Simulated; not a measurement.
System: zinc-blende CuBr. Method: PBEsol-D3(BJ) (PAW).

Numerical settings: plane-wave cutoff 520 eV, 10×10×10 k mesh, Fermi–Dirac smearing 0.01 eV, no spin polarisation, scalar-relativistic PAW data made under PBE.

On both sides of the equilibrium volume: at 20.535 Å³/atom the pressure is 1.45 GPa and the direct gap at Γ 0.543 eV; at 21.373 Å³/atom they are -1.04 GPa and 0.465 eV. The fitted bulk modulus is 61.5 GPa.

Task: Work out the volume deformation potential of this gap and its pressure coefficient, in two ways.

Result: a_V = dE_g/d ln V = (0.465 − 0.543)/ln(21.373/20.535) = -1.95 eV. Since dP = −B d ln V, dE_g/dP = −a_V/B = 32 meV/GPa. Straight from the pressures: (0.543 − 0.465)/(1.45 − (-1.04)) = 31 meV/GPa. At this level and over this range the gap at Γ widens under pressure.

Spin–orbit coupling is not included.
